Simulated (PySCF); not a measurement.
Compound: C4H9NO.
Numbering: `[CH3:1][CH:2]([CH3:3])[C:4]([NH2:5])=[O:6]` (hydrogens: H7, H8, H9 on C1; H10 on C2; H11, H12, H13 on C3; H14, H15 on N5)

The same species was optimised twice, with GFN2-xTB and with PBE0-D3(BJ)/def2-SVP (PySCF), and the same property calculations (PySCF, gas phase) were run on both structures.

```csv
coordinate,GFN2-xTB,PBE0-D3(BJ)/def2-SVP,change
C2–C3 (Å),1.525,1.520,-0.005
C4=O6 (Å),1.209,1.214,+0.005
C4–N5 (Å),1.356,1.360,+0.004
C2–C4 (Å),1.526,1.527,+0.001
C1–C2 (Å),1.532,1.531,-0.001
C2–C4–O6 (°),124.1,122.7,-1.4
C1–C2–C4 (°),107.8,108.9,+1.1
C1–C2–C3 (°),110.9,111.8,+0.9
C2–C4–N5 (°),114.0,114.9,+0.9
N5–C4–O6 (°),121.9,122.4,+0.5
C3–C2–C4 (°),110.0,110.1,+0.1
C1–C2–C4–N5 (°),85,85,0
```

Rotational constants: A = 4937, B = 2962, C = 2330 MHz (GFN2-xTB) against A = 4896, B = 2947, C = 2316 MHz (PBE0-D3(BJ)/def2-SVP). Point groups within 0.08 Å: C1 and C1.

On the GFN2-xTB structure: HOMO (eV) -7.23 [PBE0/pcSseg-1]; LUMO (eV) 0.88 [PBE0/pcSseg-1]; dipole (D) 3.71 [PBE0/pcSseg-1]; GIAO shielding of C1/C3 (mean) (ppm) 165.0 [PBE0/pcSseg-1]; GIAO shielding of C2 (ppm) 148.9 [PBE0/pcSseg-1]; GIAO shielding of C4 (ppm) 9.6 [PBE0/pcSseg-1]; GIAO shielding of N5 (ppm) 154.1 [PBE0/pcSseg-1]; GIAO shielding of O6 (ppm) -68.1 [PBE0/pcSseg-1].

Problem. What do these properties become on the PBE0-D3(BJ)/def2-SVP structure?

Solution. 
```csv
property,level,on GFN2-xTB,on PBE0-D3(BJ)/def2-SVP,change
HOMO (eV),PBE0/pcSseg-1,-7.23,-7.21,+0.02
LUMO (eV),PBE0/pcSseg-1,0.88,0.82,-0.06
dipole (D),PBE0/pcSseg-1,3.71,3.72,+0.01
"energy, GFN2-xTB geometry as zero (kcal/mol)",PBE0/pcSseg-1,0.0,-0.4,-0.4
GIAO shielding of C1/C3 (mean) (ppm),PBE0/pcSseg-1,165.0,163.0,-2.0
GIAO shielding of C2 (ppm),PBE0/pcSseg-1,148.9,148.1,-0.8
GIAO shielding of C4 (ppm),PBE0/pcSseg-1,9.6,7.6,-2.0
GIAO shielding of N5 (ppm),PBE0/pcSseg-1,154.1,152.9,-1.2
GIAO shielding of O6 (ppm),PBE0/pcSseg-1,-68.1,-76.3,-8.2
```

The heavy atoms differ by 0.012 Å rms after alignment. Among bonds between heavy atoms C2–C3, C4–N5 and C4=O6 change most and about equally (-0.005 to +0.005 Å). Changes are differences of the printed values. Neither structure is proved a minimum here.

Conformer computed: `[CH3:1][CH:2]([CH3:3])[C:4]([NH2:5])=[O:6]`: C1–C2–C4–N5 85°, H–N5–C4–C2 -177°, H–N5–C4–C2 4°.

Wall time of the runs with 15 atoms in the input: PBE0/pcSseg-1 NMR shielding (2 runs), 16 to 17 s each; PBE0-D3(BJ)/def2-SVP geometry optimisation, 84 s. They ran on one thread of Arm Neoverse V2 (where recorded). Each time covers all that its run computed. Some hosts were shared with other jobs.
